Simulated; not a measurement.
The input, for the program:

```yaml
crystal:
  periodic: [false, false, false]
  atoms:
    - {symbol: Ge, position_ang: [0.000000, 0.000000, 0.000000]}
    - {symbol: Al, position_ang: [0.000000, 0.000000, 2.183000]}
basis:
  gaussian: {orbitals: cc-pVDZ}
magnetization: {spin_polarized: false, initial_magnetization: 1}
correlation: {method: fic_mrcisd_q, electrons: outside_noble_gas, active_space: {window: {electrons: 7, orbitals: 8}, shells: [{species: Al, l: s, shell: 3}, {species: Al, l: p, shell: 3}, {species: Ge, l: s, shell: 4}, {species: Ge, l: p, shell: 4}]}}
```

```sh
$ dft run in.yaml --threads 1 --pin off --events-out ev --progress --plain --max-ram 2393MiB
```

Output:

```
846 factors; integrals over basis functions are off by at most 2.0e-7 eV
mean field evaluation 1: about -63052.2538 eV, gradient 6.3e0 eV
mean field evaluation 2: about -63052.3203 eV, gradient 6.4e0 eV
mean field evaluation 4: about -63052.6332 eV, gradient 8.5e-1 eV
mean field evaluation 8: about -63052.6447 eV, gradient 1.0e-2 eV
mean field evaluation 16: about -63052.6447 eV, gradient 3.0e-3 eV
mean field evaluation 32: about -63052.6992 eV, gradient 7.6e-2 eV
mean field evaluation 64: about -63052.6272 eV, gradient 5.9e-1 eV
mean field evaluation 96: about -63052.6633 eV, gradient 1.6e0 eV
mean field evaluation 128: about -63052.6391 eV, gradient 5.8e-1 eV
mean field evaluation 160: about -63052.6445 eV, gradient 3.5e-2 eV
mean field evaluation 192: about -63052.4195 eV, gradient 4.0e-3 eV
mean field evaluation 224: about -63052.6156 eV, gradient 5.7e-1 eV
mean field -63052.70366328 eV, -2317.1441209681 hartree, gradient 3.7e-6 eV, S^2 0.750000; 17 other end points of the search recorded, 0 dependent functions left out
reference -63052.70366328 eV, -2317.1441209681 hartree; 23, 22 occupied and 22, 23 virtual orbitals, 846 factors
state -63054.94657104 eV, -2317.2265463080 hartree
contracted CI cycle   1: correlation 0.00000000 eV, 0.0000000000 hartree, residual 8.31e0 eV
contracted CI cycle   2: correlation -1.95005605 eV, -0.0716632379 hartree, residual 1.80e0 eV
contracted CI cycle   3: correlation -2.02900084 eV, -0.0745644056 hartree, residual 3.72e-1 eV
contracted CI cycle   4: correlation -2.03252721 eV, -0.0746939971 hartree, residual 9.04e-2 eV
contracted CI cycle   5: correlation -2.03273870 eV, -0.0747017696 hartree, residual 2.50e-2 eV
contracted CI cycle   6: correlation -2.03275515 eV, -0.0747023738 hartree, residual 6.89e-3 eV
contracted CI cycle   7: correlation -2.03275640 eV, -0.0747024198 hartree, residual 2.15e-3 eV
contracted CI cycle   8: correlation -2.03275652 eV, -0.0747024244 hartree, residual 6.21e-4 eV
state -63054.94657104 eV, -2317.2265463080 hartree; corrected -63057.11258305 eV, -2317.3061457812 hartree
Total energy: -63057.11258305 eV, -2317.3061457812 hartree
Checks for a lower state left out: starts, orbital_swaps
```

Natural occupations: 1.9780 1.8953 1.8308 0.9797 0.1550 0.1053 0.0420 0.0138.

For the same geometry and basis full CI lies 4.1 meV higher.

Ran on 1 thread of Arm Neoverse V1, shared host: 9 s wall, 0.2 GiB peak host memory.
